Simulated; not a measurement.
C₅H₆S (`Cc1cccs1`). The species carries charge 0 and has multiplicity 1.

Cartesian coordinates in Å:
```
C -0.383 -0.717 1.829
C 0.023 -0.178 0.502
C -0.768 0.098 -0.576
C -0.049 0.604 -1.688
C 1.286 0.707 -1.442
S 1.662 0.188 0.142
H -1.461 -0.881 1.845
H -0.136 -0.028 2.641
H 0.105 -1.670 2.048
H -1.839 -0.060 -0.569
H -0.504 0.879 -2.631
H 2.065 1.058 -2.100
```

Problem. List the harmonic frequencies (cm⁻¹, unscaled) at PBE0-D4/def2-TZVP. (An estimate is asked.)

Solution. The program gave: 85, 235, 303, 487, 559, 584, 692, 707, 769, 834, 875, 911, 994, 1056, 1073, 1100, 1200, 1264, 1394, 1409, 1471, 1486, 1506, 1603, 3049, 3108, 3138, 3213, 3230, 3267.

Problem. Is this a minimum?

Solution. Yes, all 30 modes are real.

Problem. Give the ideal-gas thermochemistry at 298.15 K and 1 bar (rigid rotor, harmonic oscillator; point group Cs, symmetry number 1).

Solution. Zero-point energy 248.8 kJ/mol; H(298) − E = 266.5 kJ/mol; entropy 321.4 J/(mol·K), of which translation 166.1, rotation 111.5, vibration 43.8; G(298) − E = 170.7 kJ/mol. Modes under 100 cm⁻¹ are hindered rotations or soft bends, so the harmonic entropy is rough.

Problem. Rotational constants (cm⁻¹)?

Solution. 0.1787, 0.1048, 0.06686.

Wall-clock times of runs on this molecule (12 atoms): PBE0-D4/def2-TZVP relaxation, 29 s; PBE0-D4/def2-TZVP vibrational analysis, 3.6 min. They ran on 4 threads of Arm Neoverse V1. The hosts were shared with other jobs. The program was a development build.
